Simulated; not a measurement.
# CH2NO: rigid scan of one bond length in Python

A script is to give a rigid scan of one bond length; the system is CH2NO.

All numbers are computed with the Python package of the program. Level of theory: r2SCAN/def2-SVP.

### Step 1. The structure

Bond lengths: C1–N2 1.292 Å, N2–O3 1.375 Å, C1–H4 1.083 Å, C1–H5 1.081 Å. Angles: C1–N2–O3 120.5°, N2–C1–H4 120.6°, N2–C1–H5 119.8°, H4–C1–H5 119.5°.

The script holds or builds the structure itself.

### Step 2. Script

File ch2no.py:

```python
# -*- coding: utf-8 -*-
'''Potential curve of CH2NO along one bond.'''

from dataclasses import dataclass

import dft as az
import numpy as np


@dataclass
class RunConfig:
    basis_set: str = 'def2-SVP'
    xc: str = 'r2SCAN'


cfg = RunConfig()

geometry_ang = [
    ('C', (-0.4885, 0.0089, 0.0958)),
    ('N', (0.6909, -0.4977, 0.2424)),
    ('O', (1.7714, 0.0481, -0.4099)),
    ('H', (-0.6435, 0.87, -0.5423)),
    ('H', (-1.3304, -0.4293, 0.614)),
]
geometry = az.Crystal.molecule()
for symbol, xyz in geometry_ang:
    geometry = geometry.atom(symbol, xyz)

symbols = [site.symbol for site in geometry.cartesian_sites]
start = np.array([site.position_ang for site in geometry.cartesian_sites])
axis = (start[4] - start[0]) / np.linalg.norm(start[4] - start[0])
moving = [4]
lengths, energies = [0.92, 0.99, 1.08, 1.19, 1.35, 1.62, 1.95, 2.38], []
for length in lengths:
    xyz = start.copy()
    xyz[moving] += (length - np.linalg.norm(start[4] - start[0])) * axis
    point = az.Crystal.molecule()
    for symbol, place in zip(symbols, xyz):
        point = point.atom(symbol, place.tolist())
    calculation = (
        point.calculation()
        .basis(gaussian=cfg.basis_set)
        .functional(cfg.xc)
        .spin('collinear', total=1)
    )
    data = calculation.run(threads=1).report
    energies.append(data['free_energy_ev'])
    print(f'r = {length:6.3f} A  E = {energies[-1]:.5f} eV  <S^2> = {abs(data["mean_field"]["state"]["spin_squared"]):.3f}')

print('energy above the lowest point (eV):', [round(e - min(energies), 3) for e in energies])
```

### Step 3. The calls as engine input

The package turns the script's settings into the engine's input (first run):

```yaml
crystal:
  periodic: [false, false, false]
  atoms:
    - { symbol: C, position_ang: [-0.4885, 0.0089, 0.0958] }
    - { symbol: "N", position_ang: [0.6909, -0.4977, 0.2424] }
    - { symbol: O, position_ang: [1.7714, 0.0481, -0.4099] }
    - { symbol: H, position_ang: [-0.6435, 0.87, -0.5423] }
    - { symbol: H, position_ang: [-1.2047700680371336, -0.3639109559494856, 0.5366732025856308] }
basis:
  gaussian:
    orbitals: def2-SVP
hamiltonian:
  xc: r2scan
magnetization:
  spin_polarized: true
  initial_magnetization: 1.0
```

### Step 4. Launch

Run with:

```sh
$ python ch2no.py
```

The log of the run:

```text
r =  0.920 A  E = -4596.39412 eV  <S^2> = 0.763
r =  0.990 A  E = -4596.91546 eV  <S^2> = 0.763
r =  1.080 A  E = -4597.14182 eV  <S^2> = 0.763
r =  1.190 A  E = -4597.00399 eV  <S^2> = 0.763
r =  1.350 A  E = -4596.39747 eV  <S^2> = 0.763
r =  1.620 A  E = -4595.06199 eV  <S^2> = 0.763
r =  1.950 A  E = -4593.57793 eV  <S^2> = 0.836
r =  2.380 A  E = -4592.62893 eV  <S^2> = 1.431
energy above the lowest point (eV): [0.748, 0.226, 0.0, 0.138, 0.744, 2.08, 3.564, 4.513]
```

Wall time 42 s (1 thread of Arm Neoverse V1, shared host); peak memory 0.21 GiB.

### Step 5. What changed from run to run

The engine's inputs for some of the other runs:

Run 6, against run 1:

```diff
@@ -8 +8 @@
-    - { symbol: H, position_ang: [-1.2047700680371336, -0.3639109559494856, 0.5366732025856308] }
+    - { symbol: H, position_ang: [-1.7497581632827788, -0.6475714659110507, 0.8721202045529586] }
```

Run 7, against run 1:

```diff
@@ -8 +8 @@
-    - { symbol: H, position_ang: [-1.2047700680371336, -0.3639109559494856, 0.5366732025856308] }
+    - { symbol: H, position_ang: [-2.0066811224700114, -0.7812971348929314, 1.0302595054804131] }
```

Run 8, against run 1:

```diff
@@ -8 +8 @@
-    - { symbol: H, position_ang: [-1.2047700680371336, -0.3639109559494856, 0.5366732025856308] }
+    - { symbol: H, position_ang: [-2.3414595238351934, -0.9555457338693214, 1.2363198066889143] }
```

Lines on the test bed's own set-up are left out of the output.

A comment line of the script is reworded here; the code is as run.

### Step 6. The engine's runs

One row for each of the 8 runs:

```tsv
run	distance (Å)	energy from run 3 (eV)	<S²>	SCF cycles	CPU time (s)
1	0.92	0.7477	0.76	32	4
2	0.99	0.2264	0.76	32	3.9
3	1.08	0.0000	0.76	32	4
4	1.19	0.1378	0.76	32	4
5	1.35	0.7443	0.76	34	4.1
6	1.62	2.0798	0.76	35	4.1
7	1.95	3.5639	0.84	49	8.1
8	2.38	4.5129	1.43	79	8.8
```

### Step 7. What came out

| quantity | value |
| --- | --- |
| runs compared | 8 |
| range of energy | 4.513 eV |
| lowest point, distance (Å) | 1.08 |

The lowest point, at 1.08, lies inside the range. The ends stand 0.748 and 4.51 eV above it. The distance scanned is the script's pair 0, 4. <S²> moves from 0.76 to 1.43: along the scan the mean field breaks spin symmetry. Reading the output:
- The rest of the molecule is held rigid at a force-field or estimated start geometry, and the basis set is modest; single-reference methods fail as a bond breaks.
- The species is open-shell (spin multiplicity 2).
